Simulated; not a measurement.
# Ligand exchange: SiH4 + PH3 → SiH3(PH2) + H2

Species: SiH4 (silane) `[SiH4]`, singlet; PH3 `P`, singlet; SiH3(PH2), singlet; H2 (hydrogen), singlet. The partners trade H for PH2: Si–H and H–PH2 bonds give way to Si–PH2 and H–H.

Shapes, held fixed at every level: PBE0-D4/def2-TZVP. Programs: an electronic-structure code. The zero-point and thermal change to 298 K, harmonic and unscaled (PBE0-D4/def2-TZVP), is -5.3 kJ/mol.

```json
{"level": "HF/def2-SVP", "kind": "Hartree–Fock", "ΔH(298 K) (kJ/mol)": "+30.2", "less CCSD(T)/CBS estimate": "+35.0", "core time (sum over the molecules)": "–"}
{"level": "r2SCAN-D4/def2-TZVPP", "kind": "meta-GGA", "ΔH(298 K) (kJ/mol)": "-9.5", "less CCSD(T)/CBS estimate": "-4.7", "core time (sum over the molecules)": "14 s"}
{"level": "B3LYP-D4/def2-TZVPP", "kind": "global hybrid", "ΔH(298 K) (kJ/mol)": "-1.6", "less CCSD(T)/CBS estimate": "+3.2", "core time (sum over the molecules)": "12 s"}
{"level": "PBE0-D4/def2-TZVPP", "kind": "global hybrid", "ΔH(298 K) (kJ/mol)": "-9.2", "less CCSD(T)/CBS estimate": "-4.4", "core time (sum over the molecules)": "6.5 s"}
{"level": "B2PLYP/def2-TZVPP", "kind": "double hybrid", "ΔH(298 K) (kJ/mol)": "+2.8", "less CCSD(T)/CBS estimate": "+7.6", "core time (sum over the molecules)": "12 s"}
{"level": "CCSD(T)/def2-SVP", "kind": "coupled cluster or CI", "ΔH(298 K) (kJ/mol)": "+14.7", "less CCSD(T)/CBS estimate": "+19.5", "core time (sum over the molecules)": "3.1 s"}
{"level": "CCSD/def2-TZVPP", "kind": "coupled cluster or CI", "ΔH(298 K) (kJ/mol)": "+5.5", "less CCSD(T)/CBS estimate": "+10.3", "core time (sum over the molecules)": "–"}
{"level": "CCSD(T)/CBS estimate", "kind": "coupled cluster or CI", "ΔH(298 K) (kJ/mol)": "-4.8", "less CCSD(T)/CBS estimate": "0.0", "core time (sum over the molecules)": "1.8 min"}
```

The highest level, CCSD(T)/CBS estimate, gives ΔH(298 K) = -4.8 kJ/mol; the levels span -9.5 to +30.2. They disagree on the sign: 4 of 8 are positive. The column of differences is taken from that level and isn't an error. No measured value is set beside it here. The CBS estimate extrapolates MP2 from def2-TZVPP and def2-QZVPP and adds CCSD(T) − MP2 in the triple-zeta set, cores frozen; for H2 it overshoots the exact energy by about 1 mEh. Core time is wall time times threads, on shared x86 and Arm servers, and rough.

Timing: 28 of the runs behind this (inputs of 2 to 7 atoms) took 0.05 to 87 s of wall time each (median 0.93 s), on 2 threads (processor not recorded). Of these: CCSD(T)/def2-SVP single point (4 runs), 0.1 to 1.1 s each; PBE0-D4/def2-TZVPP single point (4 runs), 0.05 to 2.1 s each; B3LYP-D4/def2-TZVPP single point (4 runs), 0.1 to 4.2 s each; CCSD(T)/def2-TZVPP single point (4 runs), 0.1 to 14 s each; r2SCAN-D4/def2-TZVPP single point (4 runs), 0.2 to 3.9 s each; PBE0-D4/def2-TZVP vibrational analysis (4 runs), 0.15 to 87 s each. Launch command of the longest: `dft run in.yaml --threads 2 --pin off --events-out ev --progress --plain --max-ram 32768MiB --backend cpu`. This isn't a like-for-like benchmark. The program was a development build.
